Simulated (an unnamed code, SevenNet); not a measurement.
# Chalcopyrite AgInSe2: c axis length by level of theory

No measured value is used here.

```
level (code)     value (Å)
---------------  ---------
SevenNet-0          12.040
LDA (unnamed code)        11.776
PBE (unnamed code)           ___
r²SCAN (unnamed code)     11.866
HSE06 (unnamed code)      11.909
```

Problem. Some entries are withheld; supply them.

Solution. 
- PBE (unnamed code), value (Å): 12.071

SevenNet-0, PBE, HSE06: the relaxation could not lower the start's symmetry, so the cell can be a saddle point above a distorted one. Cutoffs and k meshes differ between the levels. The unnamed code's density-functional and Hartree–Fock values are scalar-relativistic unless marked +SOC, with PAW data made under PBE.

Machine-learned potentials (SevenNet-0) are trained on DFT data: a solid inside that data is no test of them.
